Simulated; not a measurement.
# CHCl2+: energies up the ladder, part 2 of 2

Wanted for CHCl2+: energies up the ladder. Charge +1.

Gaussian bases. The steps go on from the part before.

### 7 Single point, B3LYP-D4/def2-TZVPP

The input, input.yaml:

```yaml
crystal:
  periodic: [false, false, false]
  atoms:
    - { symbol: Cl, position_ang: [-1.42677972, -0.13002988, -0.00619031] }
    - { symbol: C, position_ang: [-0.00101966, 0.63147357, 0.01390008] }
    - { symbol: Cl, position_ang: [1.42721749, -0.12552454, 0.00064588] }
    - { symbol: H, position_ang: [-0.0027981, 1.72183085, 0.03784434] }
total_charge: 1
basis:
  gaussian: { orbitals: def2-TZVPP }
hamiltonian:
  xc: { name: B3LYP }
  dispersion: d4
```

Started as:

```
$ dft run input.yaml --threads 4 --pin off --max-ram 10240MiB --backend cpu --events-out ev --progress --plain --runs-dir out
```

The log of the run:

```text
Warning: RAYON_NUM_THREADS=4 ignored (pool sized by the plan → 4); use --threads N
Engine: dft, aarch64-unknown-linux-gnu
Functional definition: B3LYP
  parameter a0 = 0.2
  parameter ax = 0.72
  parameter ac = 0.81
  exchange = (1 - a0 - ax)*slater_x + ax*b88_x + a0*exact_x
  correlation = (1 - ac)*vwn_rpa_c + ac*lyp_c
865 factors; their error is unknown
mean field evaluation 1: about -26086.4759 eV, gradient 4.4e1 eV
mean field evaluation 2: about -26080.0331 eV, gradient 6.6e1 eV
mean field evaluation 4: about -26090.5895 eV, gradient 1.7e0 eV
mean field evaluation 8: about -26090.5933 eV, gradient 3.1e-2 eV
mean field evaluation 16: about -26090.6411 eV, gradient 5.3e-5 eV
mean field -26090.64105193 eV, -958.8133737868 hartree, gradient 1.6e-5 eV, S^2 0.000000; 0 other end points of the search recorded, 0 dependent functions left out
reference -26090.64125114 eV, -958.8133811076 hartree; 20, 20 occupied and 109, 109 virtual orbitals, 865 factors
Total energy: -26090.75497121 eV, -958.8175602430 hartree
```

It took 1.3 s on 4 threads of Arm Neoverse N1, shared host; peak memory 0.21 GiB.

### 8 Single point, wB97M-V/def2-TZVPP

Changes to input.yaml since step 7:

```diff
@@ -11,3 +11,2 @@
 hamiltonian:
-  xc: { name: B3LYP }
-  dispersion: d4
+  xc: { name: wB97M-V }
```

Started as:

```
$ dft run input.yaml --threads 4 --pin off --max-ram 10240MiB --backend cpu --events-out ev --progress --plain --runs-dir out
```

The log of the run:

```text
Warning: RAYON_NUM_THREADS=4 ignored (pool sized by the plan → 4); use --threads N
[... 1 set-up line as earlier in the session ...]
Functional definition: wB97M-V
  parameter omega = 0.3/bohr
  parameter cx = 0.15
  parameter cx01 = 1.007
  parameter cx10 = 0.259
  parameter css00 = 0.443
  parameter css04 = -1.437
  parameter css10 = -4.535
  parameter css20 = -3.390
  parameter css43 = 4.278
  parameter cos00 = 1.000
  parameter cos10 = 1.358
  parameter cos20 = 2.924
  parameter cos21 = -8.812
  parameter cos60 = -1.390
  parameter cos61 = 9.142
  parameter b = 6.0
  parameter c = 0.01
  gx(w, u) = 1 - cx + cx01*u + cx10*w
  gss(w, u) = css00 + css04*u^4 + css10*w + css20*w^2 + css43*w^4*u^3
  gos(w, u) = cos00 + cos10*w + (cos20 + cos21*u)*w^2 + (cos60 + cos61*u)*w^6
  exchange = spin_sum(e_x_unif_sr(omega)*gx(b97_w, b97_u_x)) + cx*exact_x_sr(omega) + exact_x_lr(omega)
  correlation = spin_sum(e_c_pw_mod_same_spin*gss(b97_w, b97_u_same))
      + integral(e_c_pw_mod_opposite_spin*gos(b97_w_opposite, b97_u_opposite)) + vv10(b, c)
859 factors; their error is unknown
139 factors; integrals over basis functions are off by at most 3.9e-5 eV
mean field evaluation 1: about -26087.5763 eV, gradient 1.7e1 eV
mean field evaluation 2: about -26088.0235 eV, gradient 9.2e0 eV
mean field evaluation 4: about -26088.1563 eV, gradient 1.1e0 eV
mean field evaluation 8: about -26088.1922 eV, gradient 2.6e-1 eV
mean field evaluation 16: about -26088.1923 eV, gradient 1.4e-5 eV
mean field -26088.19227491 eV, -958.7233828912 hartree, gradient 1.4e-5 eV, S^2 0.000000; 0 other end points of the search recorded, 0 dependent functions left out
reference -26088.19230642 eV, -958.7233840489 hartree; 20, 20 occupied and 109, 109 virtual orbitals, 859 factors
Total energy: -26088.19230642 eV, -958.7233840489 hartree
```

Wall time 3.6 s (4 threads of Arm Neoverse N1, shared host); peak memory 0.27 GiB.

### 9 Single point, B2PLYP/def2-TZVPP

Changes to input.yaml since step 8:

```diff
@@ -11,2 +11,2 @@
 hamiltonian:
-  xc: { name: wB97M-V }
+  xc: { name: B2PLYP }
```

Started as:

```
$ dft run input.yaml --threads 4 --pin off --max-ram 10240MiB --backend cpu --events-out ev --progress --plain --runs-dir out
```

The log of the run:

```text
Warning: RAYON_NUM_THREADS=4 ignored (pool sized by the plan → 4); use --threads N
[... 1 set-up line as earlier in the session ...]
Functional definition: B2PLYP
  parameter a = 0.53
  parameter c = 0.27
  exchange = (1 - a)*b88_x + a*exact_x
  correlation = (1 - c)*lyp_c + c*(mp2_os + mp2_ss)
774 factors; integrals over basis functions are off by at most 1.4e-3 eV
mean field evaluation 1: about -26075.9512 eV, gradient 2.2e1 eV
mean field evaluation 2: about -26076.1099 eV, gradient 2.2e1 eV
mean field evaluation 4: about -26077.0882 eV, gradient 4.5e0 eV
mean field evaluation 8: about -26077.1324 eV, gradient 6.8e-2 eV
mean field evaluation 16: about -26077.1324 eV, gradient 8.5e-6 eV
mean field -26077.13239319 eV, -958.3169397344 hartree, gradient 2.2e-6 eV, S^2 0.000000; 0 other end points of the search recorded, 0 dependent functions left out
11 core orbitals not correlated: weight in the atoms' cores, before any rotation towards them, 1.000 or more for the frozen orbitals, at most 0.000 for the correlated occupied ones
reference -26077.13252067 eV, -958.3169444192 hartree; 9, 9 occupied and 109, 109 virtual orbitals, 774 factors
second order -17.60991744 eV of doubles, -0.00000000 eV of singles
Total energy: -26081.88719838 eV, -958.4916756022 hartree
```

It took 1.8 s on 4 threads of Arm Neoverse N1, shared host; peak memory 0.19 GiB.

### 10 Single point, LDA/def2-TZVPP

Changes to input.yaml since step 9:

```diff
@@ -11,2 +11,2 @@
 hamiltonian:
-  xc: { name: B2PLYP }
+  xc: lda
```

Started as:

```
$ dft run input.yaml --threads 4 --pin off --max-ram 10240MiB --backend cpu --events-out ev --progress --plain --runs-dir out
```

The log of the run:

```text
Warning: RAYON_NUM_THREADS=4 ignored (pool sized by the plan → 4); use --threads N
[... 1 set-up line as earlier in the session ...]
Functional definition: SPW92
  exchange = slater_x
  correlation = pw_c
827 factors; their error is unknown
mean field evaluation 1: about -25990.6381 eV, gradient 6.4e1 eV
mean field evaluation 2: about -25965.9586 eV, gradient 1.1e2 eV
mean field evaluation 4: about -25999.3275 eV, gradient 4.5e0 eV
mean field evaluation 8: about -25999.3581 eV, gradient 5.4e-2 eV
mean field evaluation 16: about -25999.3372 eV, gradient 6.3e-5 eV
mean field -25999.33719113 eV, -955.4580187904 hartree, gradient 2.5e-5 eV, S^2 0.000000; 0 other end points of the search recorded, 0 dependent functions left out
reference -25999.33721654 eV, -955.4580197241 hartree; 20, 20 occupied and 109, 109 virtual orbitals, 827 factors
Total energy: -25999.33721654 eV, -955.4580197241 hartree
```

Wall time 0.6 s (4 threads of Arm Neoverse N1, shared host); peak memory 0.14 GiB.

### 11 Single point, PBE0-D4/def2-SVP

Changes to input.yaml since step 10:

```diff
@@ -9,4 +9,5 @@
 basis:
-  gaussian: { orbitals: def2-TZVPP }
+  gaussian: { orbitals: def2-SVP }
 hamiltonian:
-  xc: lda
+  xc: pbe0
+  dispersion: d4
```

Started as:

```
$ dft run input.yaml --threads 4 --pin off --max-ram 10240MiB --backend cpu --events-out ev --progress --plain --runs-dir out
```

The log of the run:

```text
Warning: RAYON_NUM_THREADS=4 ignored (pool sized by the plan → 4); use --threads N
[... 7 set-up lines as earlier in the session ...]
522 factors; integrals over basis functions are off by at most 1.4e-3 eV
mean field evaluation 1: about -26068.6208 eV, gradient 2.6e1 eV
mean field evaluation 2: about -26066.8940 eV, gradient 3.6e1 eV
mean field evaluation 4: about -26070.2247 eV, gradient 5.1e-1 eV
mean field evaluation 8: about -26070.3772 eV, gradient 5.4e-2 eV
mean field evaluation 16: about -26070.3772 eV, gradient 1.9e-5 eV
mean field -26070.37717198 eV, -958.0686899340 hartree, gradient 1.9e-5 eV, S^2 0.000000; 0 other end points of the search recorded, 0 dependent functions left out
reference -26070.37718658 eV, -958.0686904703 hartree; 20, 20 occupied and 35, 35 virtual orbitals, 522 factors
Total energy: -26070.43414917 eV, -958.0707838070 hartree
```

Wall time 0.57 s (4 threads of Arm Neoverse N1, shared host); peak memory 0.094 GiB.

### 12 Single point, PBE-D4/def2-SVP

Changes to input.yaml since step 11:

```diff
@@ -11,3 +11,3 @@
 hamiltonian:
-  xc: pbe0
+  xc: pbe
   dispersion: d4
```

Started as:

```
$ dft run input.yaml --threads 4 --pin off --max-ram 10240MiB --backend cpu --events-out ev --progress --plain --runs-dir out
```

The log of the run:

```text
Warning: RAYON_NUM_THREADS=4 ignored (pool sized by the plan → 4); use --threads N
[... 6 set-up lines as earlier in the session ...]
606 factors; their error is unknown
mean field evaluation 1: about -26063.2579 eV, gradient 4.7e1 eV
mean field evaluation 2: about -26049.3140 eV, gradient 8.2e1 eV
mean field evaluation 4: about -26068.5550 eV, gradient 2.0e0 eV
mean field evaluation 8: about -26068.5647 eV, gradient 1.6e-2 eV
mean field evaluation 16: about -26068.5308 eV, gradient 2.0e-5 eV
mean field -26068.53078925 eV, -958.0008366202 hartree, gradient 2.0e-5 eV, S^2 0.000000; 0 other end points of the search recorded, 0 dependent functions left out
reference -26068.53080851 eV, -958.0008373281 hartree; 20, 20 occupied and 35, 35 virtual orbitals, 606 factors
Total energy: -26068.59948526 eV, -958.0033611518 hartree
```

Wall time 0.45 s (4 threads of Arm Neoverse N1, shared host); peak memory 0.088 GiB.

### 13 Single point, CCSD(T)/def2-TZVPP

Changes to input.yaml since step 12:

```diff
@@ -9,5 +9,4 @@
 basis:
-  gaussian: { orbitals: def2-SVP }
-hamiltonian:
-  xc: pbe
-  dispersion: d4
+  gaussian: { orbitals: def2-TZVPP }
+correlation:
+  method: ccsd_t
```

Started as:

```
$ dft run input.yaml --threads 4 --pin off --max-ram 10240MiB --backend cpu --events-out ev --progress --plain --runs-dir out
```

The log of the run:

```text
Warning: RAYON_NUM_THREADS=4 ignored (pool sized by the plan → 4); use --threads N
[... 1 set-up line as earlier in the session ...]
Functional definition: HF
  exchange = exact_x
  correlation = 0
774 factors; integrals over basis functions are off by at most 1.4e-3 eV
mean field evaluation 1: about -26043.9696 eV, gradient 1.6e1 eV
mean field evaluation 2: about -26044.1994 eV, gradient 1.6e1 eV
mean field evaluation 4: about -26045.0222 eV, gradient 3.2e0 eV
mean field evaluation 8: about -26045.0618 eV, gradient 3.3e-1 eV
mean field evaluation 16: about -26045.0627 eV, gradient 1.8e-6 eV
mean field -26045.06265630 eV, -957.1383986416 hartree, gradient 1.8e-6 eV, S^2 0.000000; 0 other end points of the search recorded, 0 dependent functions left out
11 core orbitals not correlated: weight in the atoms' cores, before any rotation towards them, 1.000 or more for the frozen orbitals, at most 0.000 for the correlated occupied ones
reference -26045.06265630 eV, -957.1383986416 hartree; 9, 9 occupied and 109, 109 virtual orbitals, 774 factors
second order -14.18381350 eV of doubles, -0.00000000 eV of singles
cycle   1  -14.62641407 eV  change   -4.4e-1 eV  update   1.0e-1
cycle   2  -15.02532860 eV  change   -4.0e-1 eV  update   3.2e-2
cycle   3  -15.14182996 eV  change   -1.2e-1 eV  update   2.1e-2
cycle   4  -15.12699267 eV  change    1.5e-2 eV  update   7.1e-3
cycle   5  -15.12561289 eV  change    1.4e-3 eV  update   2.6e-3
cycle   6  -15.12546659 eV  change    1.5e-4 eV  update   5.3e-4
cycle   7  -15.12540674 eV  change    6.0e-5 eV  update   1.3e-4
cycle   8  -15.12543155 eV  change   -2.5e-5 eV  update   4.2e-5
cycle   9  -15.12543801 eV  change   -6.5e-6 eV  update   1.2e-5
perturbative correction -0.76440347 eV, -0.0280913096 hartree
Total energy: -26060.95249779 eV, -957.7223395456 hartree
```

Wall time 2.7 s (4 threads of Arm Neoverse N1, shared host); peak memory 0.42 GiB.

### 14 Single point, CCSD(T)/def2-QZVPP

Changes to input.yaml since step 13:

```diff
@@ -9,3 +9,3 @@
 basis:
-  gaussian: { orbitals: def2-TZVPP }
+  gaussian: { orbitals: def2-QZVPP.json }
 correlation:
```

Started as:

```
$ dft run input.yaml --threads 4 --pin off --max-ram 10240MiB --backend cpu --events-out ev --progress --plain --runs-dir out
```

The log of the run:

```text
Warning: RAYON_NUM_THREADS=4 ignored (pool sized by the plan → 4); use --threads N
[... 4 set-up lines as earlier in the session ...]
1356 factors; integrals over basis functions are off by at most 1.2e-3 eV
mean field evaluation 1: about -26044.7894 eV, gradient 1.6e1 eV
mean field evaluation 2: about -26044.9634 eV, gradient 1.6e1 eV
mean field evaluation 4: about -26045.7733 eV, gradient 3.0e0 eV
mean field evaluation 8: about -26045.8088 eV, gradient 8.9e-2 eV
mean field evaluation 16: about -26045.4900 eV, gradient 6.3e0 eV
mean field -26045.80889614 eV, -957.1658224499 hartree, gradient 1.1e-6 eV, S^2 0.000000; 0 other end points of the search recorded, 0 dependent functions left out
11 core orbitals not correlated: weight in the atoms' cores, before any rotation towards them, 1.000 or more for the frozen orbitals, at most 0.000 for the correlated occupied ones
reference -26045.80889614 eV, -957.1658224499 hartree; 9, 9 occupied and 207, 207 virtual orbitals, 1356 factors
second order -15.43378804 eV of doubles, -0.00000000 eV of singles
cycle   1  -15.73608269 eV  change   -3.0e-1 eV  update   1.0e-1
cycle   2  -16.13815034 eV  change   -4.0e-1 eV  update   3.3e-2
cycle   3  -16.25738948 eV  change   -1.2e-1 eV  update   2.1e-2
cycle   4  -16.24120334 eV  change    1.6e-2 eV  update   7.0e-3
cycle   5  -16.23963812 eV  change    1.6e-3 eV  update   2.8e-3
cycle   6  -16.23962369 eV  change    1.4e-5 eV  update   5.5e-4
cycle   7  -16.23951857 eV  change    1.1e-4 eV  update   1.5e-4
cycle   8  -16.23955063 eV  change   -3.2e-5 eV  update   4.4e-5
cycle   9  -16.23956585 eV  change   -1.5e-5 eV  update   1.3e-5
perturbative correction -0.86615023 eV, -0.0318304337 hartree
Total energy: -26062.91461222 eV, -957.7944459209 hartree
```

Wall time 15 s (4 threads of Arm Neoverse N1, shared host); peak memory 1.8 GiB.

### 15 Extrapolation to the basis-set limit

CCSD(T)/CBS estimate, frozen core: CCSD(T) correlation extrapolated, from def2-TZVPP and def2-QZVPP: mean field -26045.9117 eV, total -26063.9180 eV. The exponents are 7.88 (mean field) and 2.97 (correlation).

### 16 The levels compared

| level | Cl1–C2 (Å) | C2–Cl3 (Å) | rotational constants (MHz) | highest frequency (cm⁻¹) | CPU time |
| --- | --- | --- | --- | --- | --- |
| PBE0-D4/def2-TZVPP | 1.6165 | 1.6165 | 56673, 3548.6, 3339.5 | 3158 | 33 s |

Constants are for the commonest isotopes at the equilibrium geometry; times are CPU times of the relaxations.

### 17 Total energies

| level | energy (eV) | CPU time |
| --- | --- | --- |
| PBE-D4/def2-TZVPP | -26078.6148 | 3 s |
| r2SCAN-D4/def2-TZVPP | -26087.6307 | 6.3 s |
| B3LYP-D4/def2-TZVPP | -26090.7550 | 4.3 s |
| wB97M-V/def2-TZVPP | -26088.1923 | 13 s |
| B2PLYP/def2-TZVPP | -26081.8872 | 6.3 s |
| LDA/def2-TZVPP | -25999.3372 | 1.8 s |
| PBE0-D4/def2-SVP | -26070.4341 | 1.7 s |
| PBE-D4/def2-SVP | -26068.5995 | 1.2 s |
| CCSD(T)/def2-TZVPP | -26060.9525 | 9.1 s |
| CCSD(T)/def2-QZVPP | -26062.9146 | 56 s |
| CCSD(T)/CBS | -26063.9180 | - |

### 18 What came out

This closing draws on all 2 parts.

| quantity | value |
| --- | --- |
| Cl1–C2 at PBE0-D4/def2-TZVPP | 1.617 Å |
| C2–Cl3 at PBE0-D4/def2-TZVPP | 1.617 Å |
| frequencies at PBE0-D4/def2-TZVPP | 361 to 3158 cm⁻¹ |
| energy at CCSD(T)/CBS | -26063.918 eV |

**Reading.** No mode is imaginary, so the geometry is a minimum. These totals serve in differences with atoms or fragments at the same level; alone they don't rank the methods.
